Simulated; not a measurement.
## Smallest direct gap on the k points sampled of zinc-blende ZnS at several levels of theory

No measured value is used here.

| level (code) | value (eV) | cell (Å³/atom) |
|---|---|---|
| LDA | ? | 19.78 |
| PBE | ? | 19.78 |
| RPBE | 2.27 | 19.78 |
| r²SCAN | ? | 19.78 |
| B3LYP (VWN-RPA form) | 3.58 | 19.78 |
| dielectric-dependent PBE hybrid | 3.35 | 19.78 |
| r²SCAN0 | 4.32 | 19.78 |
| r²SCANh | 3.36 | 19.58 |
| Hartree–Fock | 10.20 | 19.78 |

Question: What belongs in the gaps?

Answer: 
- LDA, value (eV): 1.85
- PBE, value (eV): 2.10
- r²SCAN, value (eV): 2.65

Computed values are for a static lattice.  The dielectric-dependent PBE hybrid took an exact-exchange fraction of 0.169 (1/ε∞ as computed). Values are at the measured cell; r²SCANh at the level's own relaxed cell. Cutoffs and k meshes differ between the levels. The program's density-functional and Hartree–Fock values are scalar-relativistic unless marked +SOC, with PAW data made under PBE.
